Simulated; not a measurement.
One change: `NC(=O)CO` becomes `NC(=O)CCl`.

PBE0-D4/def2-TZVP geometries, multiplicity 1. Each molecule was computed in one conformer, which needn't be the lowest.

```csv
property,`NC(=O)CO`
HOMO energy (ωB97M-V/def2-TZVPP) / eV,-9.63
HOMO energy (B3LYP/def2-TZVPP) / eV,-6.97
LUMO energy (PBE/def2-TZVPP) / eV,-0.46
HOMO–LUMO gap (B3LYP/def2-TZVPP) / eV,7.09
size of the dipole moment (ωB97M-V/def2-TZVPP) / D,3.20
size of the dipole moment (B3LYP/def2-TZVPP) / D,3.19
```

**Question.** What does the change do to each property? (An estimate is asked.)

**Answer.** The program gave:
| property | `NC(=O)CCl` | shift |
| --- | --- | --- |
| HOMO energy (ωB97M-V/def2-TZVPP) / eV | -10.06 | -0.43 |
| HOMO energy (B3LYP/def2-TZVPP) / eV | -7.43 | -0.46 |
| LUMO energy (PBE/def2-TZVPP) / eV | -0.69 | -0.23 |
| HOMO–LUMO gap (B3LYP/def2-TZVPP) / eV | 7.56 | 0.47 |
| size of the dipole moment (ωB97M-V/def2-TZVPP) / D | 2.26 | -0.94 |
| size of the dipole moment (B3LYP/def2-TZVPP) / D | 2.23 | -0.96 |

With PBE0 the HOMO falls by 0.48 eV and the LUMO falls by 0.09 eV, so the gap widens by about 0.39 eV. PBE moves the HOMO by -0.51 eV and ωB97M-V by -0.43 eV. Dipoles are sizes alone; their direction can turn.

B3LYP here is the variant with VWN-RPA as its local correlation; programs differ in this.

Positive LUMOs are unbound, so they and the gaps depend on the basis.

Wall times of runs on species here (9 to 10 atoms): PBE0-D4/def2-TZVPP single point (2 runs), 1.6 to 4.4 s each on 2 to 4 threads; wB97M-V/def2-TZVPP single point (2 runs), 6.5 to 18 s each on 2 to 4 threads; PBE0-D4/def2-TZVP relaxation (2 runs), 20 to 42 s each on 2 to 4 threads; PBE0-D4/def2-TZVP vibrational analysis, 3.4 min on 2 threads. They ran on Arm Neoverse V1 or Arm Neoverse V2. The hosts were shared, and the program was a development build.
